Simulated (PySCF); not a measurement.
## Partners of aluminium trifluoride

Gas-phase complexes of aluminium trifluoride, each in one structure from a short search with a few starts, optimised by PBE0-D3(BJ)/def2-SVPD or PBE0-D3(BJ)/def2-TZVPD; other ways of binding may lie lower. Energies in kcal/mol, wB97M-D3(BJ)/def2-TZVPD, counterpoise-corrected (PySCF): interaction is complex less parts frozen as they stand in it, binding adds what it costs to deform them. Contacts are written partner···aluminium trifluoride; electrostatic, Pauli and orbital are terms of the uncorrected same energy, whose rest is dispersion or correlation.

Frequency runs check only 8 of the 9 structures; an imaginary mode is left, so that the point isn't a minimum, in the complex with hydrogen sulfide (29i cm⁻¹).

Question: Order these partners of aluminium trifluoride by binding energy, strongest first: hydrogen cyanide, phosphine, bromide, carbon monoxide, dinitrogen, cyanide, hydrogen sulfide, ammonia, fluoride.

Answer: fluoride (-111.7), cyanide (-78.3), bromide (-61.8), ammonia (-40.7), hydrogen cyanide (-25.8), phosphine (-19.9), hydrogen sulfide (-19.4), carbon monoxide (-13.8), dinitrogen (-9.2).
| partner | contact | distance (Å) | binding | interaction | electrostatic | Pauli | orbital |
| --- | --- | --- | --- | --- | --- | --- | --- |
| fluoride | F···Al | 1.69 | -111.7 | -135.4 | -168.4 | 93.5 | -60.3 |
| cyanide | N···Al | 1.87 | -78.3 | -100.3 | -119.8 | 73.5 | -53.7 |
| bromide | Br···Al | 2.35 | -61.8 | -85.0 | -88.7 | 58.5 | -54.1 |
| ammonia | N···Al | 1.99 | -40.7 | -48.2 | -73.4 | 60.2 | -33.7 |
| hydrogen cyanide | N···Al | 2.01 | -25.8 | -31.7 | -42.6 | 40.3 | -28.4 |
| phosphine | P···Al | 2.48 | -19.9 | -27.8 | -38.3 | 42.7 | -30.7 |
| hydrogen sulfide | S···Al | 2.47 | -19.4 | -24.7 | -33.9 | 37.5 | -26.9 |
| carbon monoxide | C···Al | 2.18 | -13.8 | -16.9 | -27.4 | 34.1 | -22.9 |
| dinitrogen | N···Al | 2.16 | -9.2 | -11.2 | -17.0 | 24.0 | -17.2 |

Timing: 17 timed runs behind this (inputs of 5 to 8 atoms) needed 23 s to 9.5 min of wall time each (median 91 s), on one thread of various AMD EPYC, Arm Neoverse and Intel Xeon processors. The hosts were shared with other jobs, which can slow a run.
